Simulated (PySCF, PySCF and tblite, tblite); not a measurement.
# C4H5NO: conformers and averaged spectra, part 2 of 3

PySCF and tblite. Atoms count from 0. The steps go on from the part before.

### Step 11. Single-point energy, conformer 1: PBE0/def2-TZVP

Job settings and geometry (Å):

```
{"job": {"xc": "PBE0", "basis": "def2-TZVP", "kind": "sp"}, "charge": 0, "multiplicity": 1}
N     -3.123339    -0.540999     0.025153
C     -2.069355    -0.066546     0.079650
C     -0.732457     0.506889     0.143516
C      0.358862    -0.518389    -0.139758
C      1.736007     0.078944    -0.067052
O      1.955517     1.232349     0.186118
H     -0.581821     0.955986     1.137779
H     -0.664735     1.340743    -0.572820
H      0.236765    -0.976536    -1.137305
H      0.315078    -1.364190     0.569299
H      2.572205    -0.638314    -0.269478
```

Output:

```text
coarse grid: 9592 points
cycle   1  E = -285.0235274716  dE =  8.037e-01  |g| = 8.369e-01  |ddm| = 2.622e+00
cycle   2  E = -284.4641871433  dE =  5.593e-01  |g| = 1.869e+00  |ddm| = 4.507e+00
cycle   3  E = -285.1671900438  dE = -7.030e-01  |g| = 1.032e-01  |ddm| = 3.715e+00
cycle   4  E = -285.1686602656  dE = -1.470e-03  |g| = 7.114e-02  |ddm| = 1.483e-01
cycle   5  E = -285.1696197799  dE = -9.595e-04  |g| = 3.390e-02  |ddm| = 6.884e-02
cycle   6  E = -285.1698451453  dE = -2.254e-04  |g| = 6.703e-03  |ddm| = 3.455e-02
cycle   7  E = -285.1698539285  dE = -8.783e-06  |g| = 1.956e-03  |ddm| = 6.500e-03
final grid: 93896 points
cycle   8  E = -285.1587749581  dE = -3.112e-05  |g| = 1.233e-02  |ddm| = 7.331e-02
cycle   9  E = -285.1586964379  dE =  7.852e-05  |g| = 2.403e-02  |ddm| = 2.877e-02
cycle  10  E = -285.1588028819  dE = -1.064e-04  |g| = 1.942e-03  |ddm| = 2.168e-02
cycle  11  E = -285.1588036780  dE = -7.960e-07  |g| = 2.416e-04  |ddm| = 2.134e-03
cycle  12  E = -285.1588036904  dE = -1.247e-08  |g| = 8.410e-05  |ddm| = 2.918e-04
cycle  13  E = -285.1588036918  dE = -1.336e-09  |g| = 4.024e-05  |ddm| = 1.397e-04
cycle  14  E = -285.1588036921  dE = -2.770e-10  |g| = 1.742e-05  |ddm| = 4.241e-05
converged SCF energy = -285.1588036921
```

Wall time 6.4 s (1 thread of Arm Neoverse V2, shared host); peak memory 0.88 GiB.

Key values: HOMO -8.12 eV, LUMO -1.27 eV; dipole 3.10 D.

### Step 12. Shieldings, conformer 2: PBE0/pcSseg-1

Job settings and geometry (Å):

```
{"job": {"xc": "PBE0", "basis": "pcSseg-1", "kind": "nmr", "pop": false}, "charge": 0, "multiplicity": 1}
N      1.880558     2.041721    -0.564059
C      1.461479     0.972348    -0.425672
C      0.934840    -0.371016    -0.211883
C     -0.346468    -0.376935     0.615366
C     -1.545142     0.120447    -0.149649
O     -1.528880     0.388055    -1.319492
H      1.715925    -0.967589     0.283915
H      0.742864    -0.824850    -1.196788
H     -0.243260     0.215361     1.540335
H     -0.580861    -1.403696     0.949559
H     -2.485629     0.208824     0.452406
```

Output:

```text
coarse grid: 9592 points
cycle   1  E = -284.8289421696  dE =  8.103e-01  |g| = 8.231e-01  |ddm| = 2.981e+00
cycle   2  E = -284.2837999015  dE =  5.451e-01  |g| = 1.836e+00  |ddm| = 2.562e+00
cycle   3  E = -284.9717199935  dE = -6.879e-01  |g| = 9.857e-02  |ddm| = 1.957e+00
cycle   4  E = -284.9729695429  dE = -1.250e-03  |g| = 7.154e-02  |ddm| = 1.206e-01
cycle   5  E = -284.9739261428  dE = -9.566e-04  |g| = 3.435e-02  |ddm| = 6.247e-02
cycle   6  E = -284.9741596110  dE = -2.335e-04  |g| = 5.944e-03  |ddm| = 2.456e-02
cycle   7  E = -284.9741665724  dE = -6.961e-06  |g| = 1.762e-03  |ddm| = 4.409e-03
final grid: 93896 points
cycle   8  E = -285.0195864225  dE = -3.242e-06  |g| = 1.237e-02  |ddm| = 2.088e-02
cycle   9  E = -285.0195048673  dE =  8.156e-05  |g| = 2.433e-02  |ddm| = 2.586e-02
cycle  10  E = -285.0196150648  dE = -1.102e-04  |g| = 1.688e-03  |ddm| = 1.798e-02
cycle  11  E = -285.0196156999  dE = -6.351e-07  |g| = 1.576e-04  |ddm| = 1.308e-03
cycle  12  E = -285.0196157045  dE = -4.591e-09  |g| = 8.000e-05  |ddm| = 1.958e-04
cycle  13  E = -285.0196157054  dE = -9.009e-10  |g| = 5.270e-05  |ddm| = 7.335e-05
cycle  14  E = -285.0196157060  dE = -5.806e-10  |g| = 8.471e-06  |ddm| = 3.862e-05
converged SCF energy = -285.0196157060

GIAO shielding tensors (ppm)
atom      isotropic    diamagn.    paramagn.     s11        s22        s33       span
  0 N      -39.228     339.347    -378.575   -212.177   -209.087    303.580    515.757
  1 C       60.974     260.219    -199.245    -58.229    -51.656    292.809    351.038
  2 C      174.441     248.500     -74.059    162.338    171.596    189.390     27.052
  3 C      141.197     253.167    -111.970    114.303    137.368    171.921     57.618
  4 C      -15.945     247.249    -263.194   -114.100    -30.380     96.645    210.745
  5 O     -368.344     401.035    -769.379  -1014.558   -473.714    383.238   1397.796
  6 H       29.376      27.940       1.437     24.343     27.980     35.806     11.463
  7 H       28.564      28.776      -0.211     25.167     26.318     34.208      9.041
  8 H       28.639      30.826      -2.187     25.173     28.234     32.511      7.339
  9 H       28.996      30.221      -1.225     25.475     27.362     34.151      8.677
 10 H       21.471      26.925      -5.454     19.712     19.952     24.749      5.037
```

Wall time 6.3 s (1 thread of Arm Neoverse V2, shared host); peak memory 0.7 GiB.

In short: HOMO -8.02 eV, LUMO -1.10 eV; dipole 5.42 D.

### Step 13. Single-point energy, conformer 2: PBE0/def2-TZVP

The job, as its differences from that of step 12:

```diff
@@ -1,2 +1,2 @@
-{"job": {"xc": "PBE0", "basis": "pcSseg-1", "kind": "nmr", "pop": false}, "charge": 0, "multiplicity": 1}
+{"job": {"xc": "PBE0", "basis": "def2-TZVP", "kind": "sp"}, "charge": 0, "multiplicity": 1}
 N      1.880558     2.041721    -0.564059
```

Output:

```text
coarse grid: 9592 points
cycle   1  E = -285.0185618753  dE =  8.057e-01  |g| = 8.398e-01  |ddm| = 2.636e+00
cycle   2  E = -284.4404944566  dE =  5.781e-01  |g| = 1.891e+00  |ddm| = 4.839e+00
cycle   3  E = -285.1648685148  dE = -7.244e-01  |g| = 1.046e-01  |ddm| = 4.075e+00
cycle   4  E = -285.1663953987  dE = -1.527e-03  |g| = 7.185e-02  |ddm| = 1.545e-01
cycle   5  E = -285.1673991470  dE = -1.004e-03  |g| = 3.273e-02  |ddm| = 6.734e-02
cycle   6  E = -285.1676070997  dE = -2.080e-04  |g| = 6.920e-03  |ddm| = 3.040e-02
cycle   7  E = -285.1676164900  dE = -9.390e-06  |g| = 1.907e-03  |ddm| = 6.416e-03
final grid: 93896 points
cycle   8  E = -285.1567572068  dE = -2.838e-05  |g| = 1.203e-02  |ddm| = 6.498e-02
cycle   9  E = -285.1566813672  dE =  7.584e-05  |g| = 2.355e-02  |ddm| = 2.853e-02
cycle  10  E = -285.1567836202  dE = -1.023e-04  |g| = 1.855e-03  |ddm| = 2.108e-02
cycle  11  E = -285.1567843481  dE = -7.279e-07  |g| = 2.398e-04  |ddm| = 1.971e-03
cycle  12  E = -285.1567843604  dE = -1.231e-08  |g| = 8.194e-05  |ddm| = 3.057e-04
cycle  13  E = -285.1567843616  dE = -1.144e-09  |g| = 4.479e-05  |ddm| = 1.258e-04
cycle  14  E = -285.1567843619  dE = -3.723e-10  |g| = 1.612e-05  |ddm| = 3.911e-05
converged SCF energy = -285.1567843619
```

Run time: 6.8 s. Hardware: 1 thread of Arm Neoverse V2, shared host; peak memory 0.89 GiB.

This run: HOMO -8.01 eV, LUMO -1.16 eV; dipole 5.42 D.

### Step 14. Shieldings, conformer 3: PBE0/pcSseg-1

Job settings and geometry (Å):

```
{"job": {"xc": "PBE0", "basis": "pcSseg-1", "kind": "nmr", "pop": false}, "charge": 0, "multiplicity": 1}
N     -2.075559     1.832922     0.248277
C     -1.565729     0.822290     0.008298
C     -0.901663    -0.445104    -0.277756
C      0.481975    -0.565721     0.369120
C      1.472635     0.459340    -0.124969
O      2.613015     0.206590    -0.398611
H     -0.831756    -0.559156    -1.372233
H     -1.553646    -1.257512     0.079126
H      0.905459    -1.564980     0.194075
H      0.387265    -0.429908     1.461348
H      1.073429     1.503910    -0.212639
```

Output:

```text
coarse grid: 9592 points
cycle   1  E = -284.8244236576  dE =  8.011e-01  |g| = 8.319e-01  |ddm| = 2.962e+00
cycle   2  E = -284.2537916932  dE =  5.706e-01  |g| = 1.877e+00  |ddm| = 2.287e+00
cycle   3  E = -284.9682350875  dE = -7.144e-01  |g| = 1.131e-01  |ddm| = 1.725e+00
cycle   4  E = -284.9697143033  dE = -1.479e-03  |g| = 8.474e-02  |ddm| = 1.314e-01
cycle   5  E = -284.9710225076  dE = -1.308e-03  |g| = 3.934e-02  |ddm| = 7.133e-02
cycle   6  E = -284.9713357584  dE = -3.133e-04  |g| = 5.372e-03  |ddm| = 2.646e-02
cycle   7  E = -284.9713412538  dE = -5.495e-06  |g| = 1.931e-03  |ddm| = 4.467e-03
final grid: 93896 points
cycle   8  E = -285.0165852104  dE = -5.106e-06  |g| = 1.258e-02  |ddm| = 2.118e-02
cycle   9  E = -285.0164992509  dE =  8.596e-05  |g| = 2.483e-02  |ddm| = 2.363e-02
cycle  10  E = -285.0166152763  dE = -1.160e-04  |g| = 1.878e-03  |ddm| = 1.650e-02
cycle  11  E = -285.0166159928  dE = -7.164e-07  |g| = 4.129e-04  |ddm| = 1.363e-03
cycle  12  E = -285.0166160174  dE = -2.465e-08  |g| = 2.343e-04  |ddm| = 3.639e-04
cycle  13  E = -285.0166160293  dE = -1.185e-08  |g| = 3.885e-05  |ddm| = 1.720e-04
cycle  14  E = -285.0166160296  dE = -3.437e-10  |g| = 7.479e-06  |ddm| = 3.717e-05
converged SCF energy = -285.0166160296

GIAO shielding tensors (ppm)
atom      isotropic    diamagn.    paramagn.     s11        s22        s33       span
  0 N      -44.847     338.811    -383.658   -219.327   -213.147    297.934    517.261
  1 C       61.550     260.788    -199.238    -56.897    -50.838    292.384    349.281
  2 C      171.882     248.811     -76.929    159.975    170.988    184.683     24.708
  3 C      143.507     250.575    -107.068    130.191    134.660    165.671     35.480
  4 C      -18.134     249.314    -267.448   -111.807    -35.411     92.817    204.624
  5 O     -395.577     395.843    -791.420  -1060.615   -476.883    350.767   1411.382
  6 H       29.064      28.605       0.459     24.261     27.890     35.039     10.778
  7 H       28.839      27.634       1.205     23.807     27.825     34.885     11.078
  8 H       29.217      30.245      -1.029     25.582     28.094     33.974      8.393
  9 H       28.946      29.820      -0.873     25.505     28.279     33.055      7.550
 10 H       21.321      28.923      -7.601     19.401     20.315     24.248      4.847
```

Wall time 6.2 s (1 thread of Arm Neoverse V2, shared host); peak memory 0.7 GiB.

In short: HOMO -7.85 eV, LUMO -1.21 eV; dipole 3.25 D.

### Step 15. Single-point energy, conformer 3: PBE0/def2-TZVP

The job, as its differences from that of step 14:

```diff
@@ -1,2 +1,2 @@
-{"job": {"xc": "PBE0", "basis": "pcSseg-1", "kind": "nmr", "pop": false}, "charge": 0, "multiplicity": 1}
+{"job": {"xc": "PBE0", "basis": "def2-TZVP", "kind": "sp"}, "charge": 0, "multiplicity": 1}
 N     -2.075559     1.832922     0.248277
```

Output:

```text
coarse grid: 9592 points
cycle   1  E = -285.0148152098  dE =  7.956e-01  |g| = 8.467e-01  |ddm| = 2.594e+00
cycle   2  E = -284.4127095787  dE =  6.021e-01  |g| = 1.929e+00  |ddm| = 3.806e+00
cycle   3  E = -285.1615311186  dE = -7.488e-01  |g| = 1.198e-01  |ddm| = 3.094e+00
cycle   4  E = -285.1633853196  dE = -1.854e-03  |g| = 8.514e-02  |ddm| = 1.688e-01
cycle   5  E = -285.1646713264  dE = -1.286e-03  |g| = 4.248e-02  |ddm| = 7.891e-02
cycle   6  E = -285.1650329655  dE = -3.616e-04  |g| = 5.418e-03  |ddm| = 3.410e-02
cycle   7  E = -285.1650383739  dE = -5.408e-06  |g| = 2.080e-03  |ddm| = 5.780e-03
final grid: 93896 points
cycle   8  E = -285.1546439914  dE = -3.064e-05  |g| = 1.240e-02  |ddm| = 6.759e-02
cycle   9  E = -285.1545617323  dE =  8.226e-05  |g| = 2.439e-02  |ddm| = 2.368e-02
cycle  10  E = -285.1546724280  dE = -1.107e-04  |g| = 2.006e-03  |ddm| = 1.834e-02
cycle  11  E = -285.1546732085  dE = -7.805e-07  |g| = 4.614e-04  |ddm| = 1.978e-03
cycle  12  E = -285.1546732297  dE = -2.117e-08  |g| = 3.324e-04  |ddm| = 4.484e-04
cycle  13  E = -285.1546732533  dE = -2.361e-08  |g| = 5.408e-05  |ddm| = 2.416e-04
cycle  14  E = -285.1546732539  dE = -6.506e-10  |g| = 9.265e-06  |ddm| = 6.389e-05
converged SCF energy = -285.1546732539
```

Wall time 6.6 s (1 thread of Arm Neoverse V2, shared host); peak memory 0.87 GiB.

Key values: HOMO -7.86 eV, LUMO -1.26 eV; dipole 3.33 D.

### Step 16. Shieldings, conformer 4: PBE0/pcSseg-1

Job settings and geometry (Å):

```
{"job": {"xc": "PBE0", "basis": "pcSseg-1", "kind": "nmr", "pop": false}, "charge": 0, "multiplicity": 1}
N      2.995035     0.838013    -0.610035
C      2.015018     0.257086    -0.409306
C      0.766932    -0.448826    -0.153933
C     -0.395021     0.500970     0.141694
C     -1.704535    -0.226580     0.308716
O     -2.543400     0.070051     1.111608
H      0.929291    -1.139715     0.689881
H      0.541611    -1.075951    -1.033164
H     -0.521746     1.198470    -0.706059
H     -0.213797     1.110432     1.038670
H     -1.863964    -1.081280    -0.404037
```

Output:

```text
coarse grid: 9592 points
cycle   1  E = -284.8228914694  dE =  8.093e-01  |g| = 8.308e-01  |ddm| = 3.005e+00
cycle   2  E = -284.2403750484  dE =  5.825e-01  |g| = 1.886e+00  |ddm| = 2.559e+00
cycle   3  E = -284.9678452886  dE = -7.275e-01  |g| = 1.038e-01  |ddm| = 1.951e+00
cycle   4  E = -284.9690560565  dE = -1.211e-03  |g| = 7.933e-02  |ddm| = 1.257e-01
cycle   5  E = -284.9702427211  dE = -1.187e-03  |g| = 3.683e-02  |ddm| = 6.952e-02
cycle   6  E = -284.9705107825  dE = -2.681e-04  |g| = 5.863e-03  |ddm| = 2.567e-02
cycle   7  E = -284.9705175651  dE = -6.783e-06  |g| = 1.893e-03  |ddm| = 4.645e-03
final grid: 93896 points
cycle   8  E = -285.0162192665  dE =  1.026e-06  |g| = 1.335e-02  |ddm| = 2.085e-02
cycle   9  E = -285.0161194734  dE =  9.979e-05  |g| = 2.672e-02  |ddm| = 2.714e-02
cycle  10  E = -285.0162528015  dE = -1.333e-04  |g| = 1.653e-03  |ddm| = 1.898e-02
cycle  11  E = -285.0162533850  dE = -5.835e-07  |g| = 3.134e-04  |ddm| = 1.304e-03
cycle  12  E = -285.0162533963  dE = -1.129e-08  |g| = 2.126e-04  |ddm| = 3.006e-04
cycle  13  E = -285.0162534059  dE = -9.577e-09  |g| = 4.295e-05  |ddm| = 1.645e-04
cycle  14  E = -285.0162534063  dE = -4.196e-10  |g| = 6.665e-06  |ddm| = 4.009e-05
converged SCF energy = -285.0162534063

GIAO shielding tensors (ppm)
atom      isotropic    diamagn.    paramagn.     s11        s22        s33       span
  0 N      -43.318     338.847    -382.165   -215.586   -213.743    299.374    514.960
  1 C       62.032     258.931    -196.899    -55.686    -51.179    292.961    348.647
  2 C      172.069     249.196     -77.127    161.887    172.295    182.026     20.139
  3 C      141.856     251.235    -109.379    123.395    130.371    171.802     48.407
  4 C      -16.768     247.656    -264.424   -110.922    -25.005     85.622    196.544
  5 O     -394.363     395.200    -789.563  -1047.892   -475.429    340.233   1388.124
  6 H       29.163      28.432       0.731     24.864     27.627     34.997     10.134
  7 H       28.736      28.654       0.081     24.608     26.972     34.626     10.018
  8 H       28.937      30.065      -1.128     25.786     28.124     32.901      7.115
  9 H       28.871      30.789      -1.917     25.459     28.616     32.539      7.080
 10 H       21.742      27.456      -5.714     19.840     20.197     25.189      5.349
```

It took 6.3 s on 1 thread of Arm Neoverse V2, shared host; peak memory 0.7 GiB.

This run: HOMO -8.03 eV, LUMO -1.34 eV; dipole 2.61 D.

### Step 17. Single-point energy, conformer 4: PBE0/def2-TZVP

The job, as its differences from that of step 16:

```diff
@@ -1,2 +1,2 @@
-{"job": {"xc": "PBE0", "basis": "pcSseg-1", "kind": "nmr", "pop": false}, "charge": 0, "multiplicity": 1}
+{"job": {"xc": "PBE0", "basis": "def2-TZVP", "kind": "sp"}, "charge": 0, "multiplicity": 1}
 N      2.995035     0.838013    -0.610035
```

Output:

```text
coarse grid: 9592 points
cycle   1  E = -285.0138006991  dE =  8.037e-01  |g| = 8.467e-01  |ddm| = 2.609e+00
cycle   2  E = -284.3962089869  dE =  6.176e-01  |g| = 1.943e+00  |ddm| = 4.406e+00
cycle   3  E = -285.1619920307  dE = -7.658e-01  |g| = 1.098e-01  |ddm| = 3.560e+00
cycle   4  E = -285.1635179794  dE = -1.526e-03  |g| = 7.918e-02  |ddm| = 1.648e-01
cycle   5  E = -285.1647030184  dE = -1.185e-03  |g| = 3.763e-02  |ddm| = 7.825e-02
cycle   6  E = -285.1649795512  dE = -2.765e-04  |g| = 6.308e-03  |ddm| = 3.468e-02
cycle   7  E = -285.1649872664  dE = -7.715e-06  |g| = 2.081e-03  |ddm| = 6.164e-03
final grid: 93896 points
cycle   8  E = -285.1544837978  dE = -2.680e-05  |g| = 1.285e-02  |ddm| = 6.386e-02
cycle   9  E = -285.1543931477  dE =  9.065e-05  |g| = 2.557e-02  |ddm| = 2.922e-02
cycle  10  E = -285.1545140548  dE = -1.209e-04  |g| = 1.805e-03  |ddm| = 2.175e-02
cycle  11  E = -285.1545147222  dE = -6.674e-07  |g| = 3.274e-04  |ddm| = 2.299e-03
cycle  12  E = -285.1545147322  dE = -9.963e-09  |g| = 2.503e-04  |ddm| = 3.507e-04
cycle  13  E = -285.1545147449  dE = -1.270e-08  |g| = 6.445e-05  |ddm| = 2.005e-04
cycle  14  E = -285.1545147458  dE = -9.118e-10  |g| = 8.750e-06  |ddm| = 7.630e-05
converged SCF energy = -285.1545147458
```

Wall time 6.6 s (1 thread of Arm Neoverse V2, shared host); peak memory 0.88 GiB.

Key values: HOMO -8.05 eV, LUMO -1.41 eV; dipole 2.61 D.

### Step 18. Shieldings, conformer 5: PBE0/pcSseg-1

Job settings and geometry (Å):

```
{"job": {"xc": "PBE0", "basis": "pcSseg-1", "kind": "nmr", "pop": false}, "charge": 0, "multiplicity": 1}
N     -1.712039     2.032622     0.862914
C     -1.366097     0.953917     0.627896
C     -0.904733    -0.396293     0.322506
C      0.272824    -0.421506    -0.650261
C      1.530041     0.217207    -0.106867
O      2.395151     0.676786    -0.796896
H     -1.752855    -0.965704    -0.088060
H     -0.633175    -0.885781     1.273064
H      0.029189     0.053825    -1.612011
H      0.523960    -1.474189    -0.871375
H      1.623157     0.211785     1.013126
```

Output:

```text
coarse grid: 9592 points
cycle   1  E = -284.8209942686  dE =  8.078e-01  |g| = 8.367e-01  |ddm| = 2.972e+00
cycle   2  E = -284.2164353475  dE =  6.046e-01  |g| = 1.919e+00  |ddm| = 2.647e+00
cycle   3  E = -284.9678187857  dE = -7.514e-01  |g| = 1.112e-01  |ddm| = 2.044e+00
cycle   4  E = -284.9692568946  dE = -1.438e-03  |g| = 8.357e-02  |ddm| = 1.339e-01
cycle   5  E = -284.9705440684  dE = -1.287e-03  |g| = 3.913e-02  |ddm| = 7.084e-02
cycle   6  E = -284.9708509290  dE = -3.069e-04  |g| = 5.547e-03  |ddm| = 2.653e-02
cycle   7  E = -284.9708567873  dE = -5.858e-06  |g| = 1.969e-03  |ddm| = 4.804e-03
final grid: 93896 points
cycle   8  E = -285.0161109077  dE = -2.591e-06  |g| = 1.284e-02  |ddm| = 2.194e-02
cycle   9  E = -285.0160197322  dE =  9.118e-05  |g| = 2.554e-02  |ddm| = 2.599e-02
cycle  10  E = -285.0161419926  dE = -1.223e-04  |g| = 1.803e-03  |ddm| = 1.823e-02
cycle  11  E = -285.0161426577  dE = -6.651e-07  |g| = 4.156e-04  |ddm| = 1.388e-03
cycle  12  E = -285.0161426835  dE = -2.580e-08  |g| = 2.254e-04  |ddm| = 3.583e-04
cycle  13  E = -285.0161426945  dE = -1.102e-08  |g| = 3.600e-05  |ddm| = 1.715e-04
cycle  14  E = -285.0161426948  dE = -2.965e-10  |g| = 7.291e-06  |ddm| = 3.564e-05
converged SCF energy = -285.0161426948

GIAO shielding tensors (ppm)
atom      isotropic    diamagn.    paramagn.     s11        s22        s33       span
  0 N      -43.902     338.799    -382.701   -218.894   -214.721    301.909    520.803
  1 C       61.411     260.650    -199.239    -57.200    -50.935    292.368    349.568
  2 C      171.706     249.283     -77.577    162.024    170.331    182.765     20.741
  3 C      144.326     250.709    -106.383    129.909    137.825    165.244     35.336
  4 C      -18.487     248.763    -267.250   -110.645    -27.181     82.365    193.010
  5 O     -400.337     395.846    -796.183  -1063.420   -482.175    344.583   1408.003
  6 H       28.914      27.672       1.242     24.419     27.442     34.881     10.462
  7 H       28.648      28.756      -0.109     24.007     27.417     34.518     10.511
  8 H       28.907      30.472      -1.565     25.380     28.646     32.696      7.315
  9 H       29.243      29.461      -0.218     25.258     27.889     34.582      9.324
 10 H       21.543      28.470      -6.927     19.623     20.522     24.483      4.860
```

Wall time 6.3 s (1 thread of Arm Neoverse V2, shared host); peak memory 0.7 GiB.

Key values: HOMO -7.91 eV, LUMO -1.25 eV; dipole 4.75 D.

### Step 19. Single-point energy, conformer 5: PBE0/def2-TZVP

The job, as its differences from that of step 18:

```diff
@@ -1,2 +1,2 @@
-{"job": {"xc": "PBE0", "basis": "pcSseg-1", "kind": "nmr", "pop": false}, "charge": 0, "multiplicity": 1}
+{"job": {"xc": "PBE0", "basis": "def2-TZVP", "kind": "sp"}, "charge": 0, "multiplicity": 1}
 N     -1.712039     2.032622     0.862914
```

Output:

```text
coarse grid: 9592 points
cycle   1  E = -285.0115302218  dE =  8.025e-01  |g| = 8.519e-01  |ddm| = 2.589e+00
cycle   2  E = -284.3717313593  dE =  6.398e-01  |g| = 1.974e+00  |ddm| = 4.627e+00
cycle   3  E = -285.1614369360  dE = -7.897e-01  |g| = 1.179e-01  |ddm| = 3.851e+00
cycle   4  E = -285.1632237856  dE = -1.787e-03  |g| = 8.437e-02  |ddm| = 1.585e-01
cycle   5  E = -285.1645278941  dE = -1.304e-03  |g| = 4.111e-02  |ddm| = 7.554e-02
cycle   6  E = -285.1648625836  dE = -3.347e-04  |g| = 5.773e-03  |ddm| = 3.411e-02
cycle   7  E = -285.1648688733  dE = -6.290e-06  |g| = 2.089e-03  |ddm| = 6.805e-03
final grid: 93896 points
cycle   8  E = -285.1539885103  dE = -2.864e-05  |g| = 1.243e-02  |ddm| = 7.959e-02
cycle   9  E = -285.1539047297  dE =  8.378e-05  |g| = 2.458e-02  |ddm| = 2.860e-02
cycle  10  E = -285.1540169305  dE = -1.122e-04  |g| = 1.941e-03  |ddm| = 2.128e-02
cycle  11  E = -285.1540176662  dE = -7.358e-07  |g| = 4.595e-04  |ddm| = 2.159e-03
cycle  12  E = -285.1540176872  dE = -2.094e-08  |g| = 3.303e-04  |ddm| = 4.612e-04
cycle  13  E = -285.1540177106  dE = -2.340e-08  |g| = 5.057e-05  |ddm| = 2.422e-04
cycle  14  E = -285.1540177111  dE = -5.722e-10  |g| = 9.232e-06  |ddm| = 6.151e-05
converged SCF energy = -285.1540177111
```

It took 6.8 s on 1 thread of Arm Neoverse V2, shared host; peak memory 0.87 GiB.

In short: HOMO -7.92 eV, LUMO -1.32 eV; dipole 4.80 D.

(Part 2 of 3 ends here.)
